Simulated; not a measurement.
`OCF` + `NCN` → `NCNCO` + H–F  (substitution at a C–F bond)

Program: an electronic-structure code. Geometries: PBE0-D4/def2-TZVP. ΔE: electronic, gas phase. CCSD(T)/CBS is the MP2 limit (def2-TZVPP, def2-QZVPP) plus CCSD(T) − MP2 in def2-TZVPP, frozen cores. This one scheme is used for every species. Functionals use def2-TZVPP. One conformer a species, not always the lowest.

```tsv
species	PBE energy (Eh)
`OCF`	-214.83979
`NCN`	-151.08348
`NCNCO`	-265.53165
H–F	-100.39340
```

**Question.** Work out ΔE.

**Answer.** ΔE = (-265.53165) + (-100.39340) − (-214.83979) − (-151.08348) = -0.00178 Eh = -1.1 kcal/mol. CCSD(T)/CBS gives -4.8 kcal/mol.

Largest T1 diagnostic among the species: 0.011.

The D4 term adds −2.5 kcal/mol with B3LYP and −1.4 kcal/mol with PBE0; it sums over pairs of atoms, weighted by their polarisabilities, and B3LYP, whose exchange is more repulsive, gets the larger term. In def2-TZVPP, CCSD(T) changes the Hartree–Fock value by −6.3 kcal/mol (the triples alone add −0.7 kcal/mol) and MP2 changes it by −8.0 kcal/mol.

B3LYP here is the variant with VWN-RPA as its local correlation; programs differ in this.

Wall-clock times of runs on species here (2 to 9 atoms): CCSD(T)/def2-QZVPP single point, 0.75 s; PBE0-D4/def2-TZVP vibrational analysis (3 runs), 1.2 to 65 s each. They ran on 2 threads of Arm Neoverse V1 (where recorded). Some hosts were shared, and the program was a development build.
